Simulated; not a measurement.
# Interaction energy ladder

The pair of CH3F (SMILES CF, atoms 1–5) and C2H7N (SMILES CNC, atoms 6–15), both closed shells, in one local arrangement (a lower one may exist), relaxed at PBE0-D4/def2-TZVP:

C1  (-0.101, -0.028, -2.393)
F2  (1.095, 0.565, -2.025)
H3  (-0.679, 0.689, -2.981)
H4  (-0.643, -0.308, -1.486)
H5  (0.119, -0.910, -2.999)
C6  (-0.423, 1.123, 1.148)
N7  (-0.587, -0.303, 0.970)
C8  (0.655, -1.029, 1.130)
H9  (-1.391, 1.623, 1.069)
H10  (0.222, 1.514, 0.357)
H11  (0.032, 1.400, 2.114)
H12  (-1.275, -0.653, 1.624)
H13  (1.348, -0.736, 0.338)
H14  (0.474, -2.102, 1.037)
H15  (1.155, -0.845, 2.096)
(Å)

Program: an electronic-structure code. Basis: def2-TZVPPD, with def2-QZVPPD for the basis limit. Cores are frozen in the correlated methods. B3LYP uses VWN-RPA correlation. Extrapolation: Hartree–Fock as exp(−7.88 √X), correlation as X^−2.97. Interaction energies count from these two fragments, frozen as in the pair, with the counterpoise correction; negative means bound.

(1) What is the interaction energy by CCSD(T) at an estimated basis limit (MP2 extrapolated from triple and quadruple zeta, plus CCSD(T) − MP2 in triple zeta)? (An estimate is asked for; the value comes from the calculation.)

(2) Which atoms make the shortest contact between the fragments?

T1 diagnostic: at most 0.011.

## Answers

(1) The calculation gives: -3.18 kcal/mol. Hartree–Fock alone gives -0.34 kcal/mol at the basis limit. It counts from the two fragments frozen as in the pair.

The same quantity by other methods in triple zeta, and each one's difference from that estimate:
| method | E_int (kcal/mol) | difference |
| --- | --- | --- |
| PBE-D4 | -3.17 | 0.00 |
| revPBE-D4 | -2.60 | 0.57 |
| BLYP-D4 | -2.72 | 0.46 |
| r2SCAN-D4 | -2.98 | 0.20 |
| B97M-V | -2.97 | 0.21 |
| PBE0-D4 | -3.12 | 0.06 |
| B3LYP-D4 | -2.99 | 0.19 |
| HSE06-D4 | -3.09 | 0.09 |
| wB97X-V | -3.17 | 0.01 |
| wB97M-V | -3.10 | 0.07 |
| B2PLYP | -1.89 | 1.28 |
| HF | -0.34 | 2.83 |
| MP2 | -2.88 | 0.30 |
| CCSD | -2.51 | 0.67 |
| CCSD(T) | -2.88 | 0.29 |
Differences are method less estimate.

(2) H4 and N7, 2.46 Å apart.

Basis-set superposition shift (counterpoise-corrected less uncorrected): CCSD(T) 0.64; MP2 0.62; HF 0.06; PBE0-D4 0.08; wB97M-V 0.10 kcal/mol.

For scale, one of the runs: CCSD(T)/def2-TZVPPD, 358 basis functions, launched by `dft run in.yaml --threads 2 --pin off --events-out ev --progress --plain --max-ram 20480MiB --backend cuda --devices 0, --max-vram 18GiB`. Hardware: 2 CPU threads and a share of one NVIDIA H100, shared host. Wall time 8 s; peak host memory 0.84 GiB.
